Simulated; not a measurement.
`C=C=CCO` and `C=C=CCF` differ in one atom or group.

PBE0-D4/def2-TZVP geometries, multiplicity 1. Each molecule was computed in one conformer, which needn't be the lowest.

```csv
property,`C=C=CCO`
HOMO energy (ωB97M-V/def2-TZVPP) / eV,-9.78
HOMO energy (B3LYP/def2-TZVPP) / eV,-7.31
LUMO energy (PBE0/def2-TZVPP) / eV,0.10
"ideal-gas entropy at 298 K and 1 bar (rigid rotor, harmonic PBE0-D4/def2-TZVP) / J/(mol·K)",316
LUMO energy (ωB97M-V/def2-TZVPP) / eV,2.08
HOMO–LUMO gap (ωB97M-V/def2-TZVPP) / eV,11.86
```

**Question.** Give the same properties after the change, and the shifts. (Estimate.)

**Answer.** Computed: 
| property | `C=C=CCF` | shift |
| --- | --- | --- |
| HOMO energy (ωB97M-V/def2-TZVPP) / eV | -10.09 | -0.31 |
| HOMO energy (B3LYP/def2-TZVPP) / eV | -7.65 | -0.34 |
| LUMO energy (PBE0/def2-TZVPP) / eV | -0.04 | -0.14 |
| ideal-gas entropy at 298 K and 1 bar (rigid rotor, harmonic PBE0-D4/def2-TZVP) / J/(mol·K) | 311 | -5 |
| LUMO energy (ωB97M-V/def2-TZVPP) / eV | 2.06 | -0.02 |
| HOMO–LUMO gap (ωB97M-V/def2-TZVPP) / eV | 12.15 | 0.29 |

With PBE0 the HOMO falls by 0.34 eV and the LUMO falls by 0.14 eV, so the gap widens by about 0.20 eV. PBE moves the HOMO by -0.50 eV and ωB97M-V by -0.31 eV. The zero-point energy changes by -32.3 kJ/mol with -3 modes.

B3LYP here is the variant with VWN-RPA as its local correlation; programs differ in this.

Positive LUMOs are unbound, so they and the gaps depend on the basis.

Wall-clock times of runs on species here (10 to 11 atoms): PBE0-D4/def2-TZVPP single point (2 runs), 1.7 to 2 s each; B97M-V/def2-TZVPP single point (2 runs), 5.5 to 7 s each; wB97M-V/def2-TZVPP single point (2 runs), 6.5 to 8 s each; PBE0-D4/def2-TZVP relaxation (2 runs), 19 to 32 s each; PBE0-D4/def2-TZVP vibrational analysis (2 runs), 92 s to 1.7 min each. They ran on 4 threads (processor not recorded). The program was a development build.
